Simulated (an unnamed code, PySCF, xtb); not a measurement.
Dimer: CH2O (SMILES C=O) (first 4 atoms) with CH2O (SMILES C=O); geometry from B3LYP-D3(BJ)/def2-TZVP.
(charge 0, multiplicity 1):
```xyz
8

C      0.434    -0.154    -0.140
O     -0.145     0.898    -0.222
H     -0.100    -1.121    -0.140
H      1.536    -0.216    -0.081
C     -0.074     0.585     2.862
O      0.492    -0.422     2.527
H     -0.238     0.824     3.928
H     -0.453     1.309     2.118
```

Counterpoise-corrected where a basis set is named; no monomer relaxation.

Frozen-core correlation. CBS(a, b) extrapolates the correlation energy as X⁻³ and adds the Hartree–Fock energy of set b.

Run with the unnamed code; PySCF for the dispersion terms; xtb for the GFN methods.

The comparison value is -18.6 kJ/mol (MP2/CBS(aug-cc-pVTZ, aug-cc-pVQZ) + ΔCCSD(T)/aug-cc-pVTZ). It is a level with limits of its own, not the exact answer.

**Question.** Order these levels by how close they come to the comparison value for the interaction energy, closest first: PBE-D4/def2-TZVPPD, GFN2-xTB, GFN-FF, PBE0-D4/def2-TZVPPD, BLYP/def2-TZVPPD. Give each level's value less the comparison value.

**Answer.** PBE0-D4/def2-TZVPPD (-0.8 kJ/mol), GFN2-xTB (1.5 kJ/mol), PBE-D4/def2-TZVPPD (-2.1 kJ/mol), GFN-FF (3.2 kJ/mol), BLYP/def2-TZVPPD (8.9 kJ/mol)
